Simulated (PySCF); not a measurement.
# BH2Cl− (SMILES [BH2-]Cl): NEVPT2(13,10)/STO-3G

Aim: the energy change on altering one bond length of BH2Cl− at NEVPT2(13,10)/STO-3G, from 2 runs. 

The calculation is run with PySCF 2.14.0.

13 further runs of the same task are left out: 13 set aside as unsound or not needed.

### Step 1. Starting point

The species is BH2Cl− (4 atoms), meant as a doublet with charge -1. SMILES: `[BH2-]Cl`. Geometry: relaxed at GFN2-xTB.

Bond lengths: B1–Cl2 1.923 Å, B1–H3 1.212 Å, B1–H4 1.212 Å. Angles: Cl2–B1–H3 107.8°, Cl2–B1–H4 107.8°, H3–B1–H4 115.8°.

### Step 2. The energy at NEVPT2(13,10)/STO-3G

Input file job.py:

```python
import numpy
from pyscf import gto, scf, mp, mcscf, mrpt

mol = gto.Mole()
mol.atom = '''
B       -0.072740      -0.194320      -0.337270
Cl       1.390160       0.062360       0.884750
H       -0.963970      -0.752550       0.264630
H       -0.353460       0.884500      -0.812110
'''
mol.basis = 'sto-3g'
mol.spin = 1
mol.verbose = 3
mol.max_memory = 1860
mol.charge = -1
mol.build()

calc0 = scf.ROHF(mol)
calc0.conv_tol = 1e-10
calc0.kernel()
if not calc0.converged:
    calc0 = calc0.newton().run(calc0.mo_coeff, calc0.mo_occ)

pt = mp.MP2(scf.addons.convert_to_uhf(calc0)).run()
noons, natorbs = mcscf.addons.make_natural_orbitals(pt)
print('natural occupations', numpy.round(noons[:40], 4))
cas = mcscf.CASSCF(calc0, 10, 13)
cas.fix_spin_(ss=0.75)
cas.natorb = True
cas.kernel(natorbs)
e_pt2 = mrpt.NEVPT(cas).kernel()
etot = cas.e_tot + e_pt2
print(f'total energy: {etot:.8f} hartree')
```

Run with:

```bash
$ OMP_NUM_THREADS=1 python job.py
```

Log:

```text
converged SCF energy = -479.987377602162
E(UMP2) = -480.019531422716  E_corr = -0.0321538205538831
E(SCS-UMP2) = -480.024543896925  E_corr = -0.0371662947630473
natural occupations [2.     2.     2.     2.     2.     1.9999 1.9998 1.9997 1.9993 1.9931
 1.9914 1.9899 1.0005 0.0097 0.0088 0.0079]
CASSCF energy = -480.035014736917
CASCI E = -480.035014736917  E(CI) = -46.6908028693853  S^2 = 0.7500000
Sr    (-1)',   E = -0.00000000000000
Si    (+1)',   E = -0.00004415121107
Sijrs (0)  ,   E = 0.00000000000000
Sijr  (+1) ,   E = -0.00000000000000
Srsi  (-1) ,   E = -0.00000000000000
Srs   (-2) ,   E = 0.00000000000000
Sij   (+2) ,   E = -0.00011516893506
Sir   (0)' ,   E = -0.00000000000000
Nevpt2 Energy = -0.000159320146126
total energy: -480.03517406 hartree
```

Wall time 23 s (1 thread of Arm Neoverse V2, shared host); peak memory 0.16 GiB.

### Step 3. The distorted shape at the same level

Input file calc.py:

```python
import numpy
from pyscf import gto, scf, mp, mcscf, mrpt

mol = gto.M(
    atom='''
B       -1.828235      -0.502339      -1.803706
Cl       1.390160       0.062360       0.884750
H       -2.719465      -1.060569      -1.201806
H       -2.108955       0.576481      -2.278546
''',
    spin=1,
    charge=-1,
    basis='sto-3g',
    verbose=3,
    max_memory=1860,
)

hf = scf.ROHF(mol)
hf.conv_tol = 1e-10
hf.kernel()
if not hf.converged:
    hf = hf.newton().run(hf.mo_coeff, hf.mo_occ)

pt = mp.MP2(scf.addons.convert_to_uhf(hf)).run()
noons, natorbs = mcscf.addons.make_natural_orbitals(pt)
print('natural occupations', numpy.round(noons[:40], 4))
cas = mcscf.CASSCF(hf, 10, 13)
cas.fix_spin_(ss=0.75)
cas.natorb = True
cas.kernel(natorbs)
e_pt2 = mrpt.NEVPT(cas).kernel()
etot = cas.e_tot + e_pt2
print(f'total energy: {etot:.8f} hartree')
```

Run with:

```bash
$ OMP_NUM_THREADS=1 python calc.py
```

Log:

```text
converged SCF energy = -479.89011782568
E(UMP2) = -479.915259380077  E_corr = -0.025141554396816
E(SCS-UMP2) = -479.919946553539  E_corr = -0.0298287278591058
natural occupations [2.     2.     2.     2.     2.     2.     2.     2.     2.     2.
 1.99   1.9894 0.9997 0.0086 0.0085 0.0037]

WARN: Active orbitals [0 1] (occs = [1.99999999 1.99999984]) are canonicalized with core orbitals

CASSCF energy = -479.929543723561
CASCI E = -479.929543723561  E(CI) = -41.6091620351793  S^2 = 0.7500000

WARN: Active orbitals [0 1] (occs = [1.99999999 1.99999984]) are canonicalized with core orbitals

Sr    (-1)',   E = -0.00000000000000
Si    (+1)',   E = -0.00000001117068
Sijrs (0)  ,   E = 0.00000000000000
Sijr  (+1) ,   E = -0.00000000000000
Srsi  (-1) ,   E = -0.00000000000000
Srs   (-2) ,   E = 0.00000000000000
Sij   (+2) ,   E = -0.00000000043133
Sir   (0)' ,   E = -0.00000000000000
Nevpt2 Energy = -0.000000011602018
total energy: -479.92954374 hartree
```

Run time: 15 s. Hardware: 1 thread of Arm Neoverse V2, shared host; peak memory 0.16 GiB.

### Step 4. Summary of results

At NEVPT2(13,10)/STO-3G:

```
                                                          quantity          value
                                         first shape: total energy  -480.03517 Eh
                                     distorted shape: total energy  -479.92954 Eh
energy change with the B1–Cl2 bond stretched from 1.923 to 4.231 Å       2.874 eV
```

With the B1–Cl2 bond stretched from 1.923 to 4.231 Å the energy rises by 2.87 eV (277 kJ/mol). The first shape isn't relaxed at this level, so the change isn't measured from a minimum. The minimal basis adds a large error of its own. Mulliken charges (first shape) of the mean-field density run from -0.56 on Cl2 to -0.05 on B1. The HOMO (first shape) lies at positive energy, 9.20 eV: the electron is unbound at this level or held by a compact basis; values depend on the basis. Mulliken charges (distorted shape) of the mean-field density run from -1.00 on Cl2 to +0.19 on B1. The HOMO (distorted shape) lies at positive energy, 2.99 eV: the electron is unbound at this level or held by a compact basis; values depend on the basis.
